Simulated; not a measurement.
Basis-set extrapolation for `COCCO` (PBE0-D4/def2-TZVP geometry, frozen core, the Gaussian-basis code of the program). Multiplicity 1, RHF reference.

|  | def2-TZVPP | def2-QZVPP |
| --- | --- | --- |
| HF | -268.071380 | -268.084219 |
| MP2 correlation | -1.002489 | -1.074581 |
| CCSD(T) correlation | -1.079801 | not run |

Energies in hartree. Use E(X) = E(∞) + A·exp(−7.88·√X) for Hartree–Fock and E(X) = E(∞) + B·X^(−2.97) for correlation, with X = 3 and 4, and add CCSD(T) minus MP2 of the smaller set to the MP2 limit.

Task: What is the CCSD(T) energy at the basis-set limit?

Result: HF limit: -268.084219 + (-0.012839) × 0.13774 = -268.08599. MP2 limit: -1.074581 + (-0.072092) × 0.74074 = -1.12798. Higher-order term: -1.079801 − (-1.002489) = -0.07731. Total: -269.29128 hartree, 3.81 eV below CCSD(T)/def2-TZVPP.

Wall time of a run on this molecule: PBE0-D4/def2-TZVP relaxation, 12 s. It ran on one NVIDIA H100 GPU, with 2 threads of AMD EPYC 7R13. Shared host and GPU; development build.
